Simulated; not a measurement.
Reaction: C2H3Br (bromoethene, SMILES C=CBr) → C2H3 (SMILES [CH]=C, doublet) + Br (doublet) (the Br-C bond breaks)
Each species at its own B3LYP-D3(BJ)/def2-TZVP minimum.

Property: bond dissociation energy (electronic), in kcal/mol. Radicals and triplets start from unrestricted determinants; spin-orbit coupling is neglected. Correlated methods leave the cores frozen (noble-gas shells, and filled d and f shells in the p block). No relativity. CBS(X,Y): correlation extrapolated as X^-3, Hartree-Fock from the larger set (Q,5: extrapolated as (X+1)exp(-9√X)). A bracket is a step between two methods taken in the basis named. Spin-orbit terms, left out, reach several kcal/mol for Br and I, and more for heavier atoms. The UHF reference of C2H3 ([CH]=C, doublet) is spin-contaminated (<S^2> up to 0.19 over the pure value in the sets run).

CCSD(T)/CBS(cc-pVQZ,cc-pV5Z) + [CCSDT(Q) - CCSD(T)]/cc-pVDZ gives 85.7 kcal/mol.

### Question
How far off this value is PBE/def2-TZVPD, in which direction, and which of these levels come clearly nearer (by more than a few tenths of a kcal/mol): B3LYP/def2-TZVPD, PBE0/def2-TZVPD, wB97M-V/def2-TZVPD, CCSD(T)/CBS(cc-pVQZ,cc-pV5Z)?

### Answer
PBE gives 86.9 kcal/mol, 1.2 kcal/mol above it. Differences of the others: B3LYP/def2-TZVPD -5.7; PBE0/def2-TZVPD -1.5; wB97M-V/def2-TZVPD -1.1; CCSD(T)/CBS(cc-pVQZ,cc-pV5Z) 0.3 kcal/mol. Clearly nearer than PBE: only CCSD(T)/CBS(cc-pVQZ,cc-pV5Z), which shares all but the last step with the value compared against. wB97M-V and PBE0 lie about as far off as PBE, but below instead of above; B3LYP lies farther off.
